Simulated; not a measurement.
in.yaml

```yaml
crystal:
  periodic: [false, false, false]
  atoms:
    - {symbol: C, position_ang: [0.000000, 0.010293, 1.919554]}
    - {symbol: C, position_ang: [0.000000, 0.134643, 0.648509]}
    - {symbol: Si, position_ang: [0.000000, -0.101792, -1.029371]}
    - {symbol: H, position_ang: [0.000000, 1.109295, -1.918604]}
basis:
  gaussian: {orbitals: cc-pVDZ}
magnetization: {spin_polarized: false, initial_magnetization: 1}
correlation: {method: ccsdt_q, electrons: outside_noble_gas}
```

```sh
$ dft run in.yaml --threads 1 --pin off --events-out ev --progress --plain --max-ram 2393MiB
```

The program prints:

```
951 factors; integrals over basis functions are off by at most 1.7e-7 eV
mean field evaluation 1: about -9930.0533 eV, gradient 2.7e1 eV
mean field evaluation 2: about -9930.0590 eV, gradient 2.7e1 eV
mean field evaluation 4: about -9933.2061 eV, gradient 3.7e0 eV
mean field evaluation 8: about -9933.4085 eV, gradient 6.7e-1 eV
mean field evaluation 16: about -9933.4262 eV, gradient 1.5e-6 eV
mean field evaluation 32: about -9932.4055 eV, gradient 9.4e0 eV
mean field evaluation 64: about -9933.4260 eV, gradient 1.8e-1 eV
mean field evaluation 96: about -9932.9373 eV, gradient 1.9e0 eV
mean field evaluation 128: about -9932.0068 eV, gradient 1.0e-1 eV
mean field evaluation 160: about -9931.0846 eV, gradient 1.1e0 eV
...
cycle  21  -9.71483093 eV  change    1.6e-5 eV  update   2.9e-5
cycle  22  -9.71486247 eV  change   -3.2e-5 eV  update   1.9e-5
cycle  23  -9.71487816 eV  change   -1.6e-5 eV  update   1.5e-5
cycle  24  -9.71487867 eV  change   -5.0e-7 eV  update   1.1e-5
cycle  25  -9.71489209 eV  change   -1.3e-5 eV  update   7.8e-6
cycle  26  -9.71489154 eV  change    5.5e-7 eV  update   4.8e-6
cycle  27  -9.71489086 eV  change    6.9e-7 eV  update   2.8e-6
cycle  28  -9.71489313 eV  change   -2.3e-6 eV  update   1.8e-6
cycle  29  -9.71489358 eV  change   -4.5e-7 eV  update   8.5e-7
cycle  30  -9.71489379 eV  change   -2.1e-7 eV  update   5.7e-7
perturbative correction -0.05512303 eV, -0.0020257341 hartree
Total energy: -9943.19620214 eV, -365.4057206882 hartree
```

Ran on 1 thread of Arm Neoverse V2, shared host: 75 s wall, 0.83 GiB peak host memory.
